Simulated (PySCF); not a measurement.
These 2 structures share the formula [C4H4F]+ (charge +1). Method: PBE0-D3(BJ)/def2-SVP geometry optimisation, gas phase (PySCF 2.14.0). One conformer each; no zero-point energy, no entropy. No frequencies were run at this level. Point groups hold within 0.08 Å.

Question: Rank from lowest to highest electronic energy at this level (kcal/mol).
A. `[F:1][CH2:2][c+:3]1[cH:4][cH:5]1` (charge +1) with F1–C2–C3–C4 1°
B. `Cc1[cH+]c1F`

Answer: B (0.0), A (7.6).

```
     SMILES      E (Eh)  E rel (kcal/mol)  dipole about centre of mass (D)  point group      A, B, C (MHz)
Cc1[cH+]c1F  -253.83349               0.0                             3.13           Cs  12691, 3726, 2933
 FC[c+]1cc1  -253.82142               7.6                             5.55           Cs  17302, 3408, 2899
```

How do the relative energies change in single points at PBE0/pcSseg-1 (no added dispersion term) on the same geometries?

```tsv
SMILES	PBE0-D3(BJ)/def2-SVP (kcal/mol)	PBE0/pcSseg-1 (kcal/mol)	shift
Cc1[cH+]c1F	0.0	0.0	0.0
FC[c+]1cc1	7.6	5.7	-1.9
```

Each column counts from its own lowest isomer. The order is unchanged; the largest shift is 1.9 kcal/mol.

Wall-clock times with 9 atoms in the input: PBE0/pcSseg-1 NMR shielding (2 runs), 5.4 to 6.2 s each; PBE0-D3(BJ)/def2-SVP geometry optimisation (2 runs), 13 to 34 s each. They ran on one thread (processor not recorded). The times give a sense of scale, and aren't a controlled comparison.
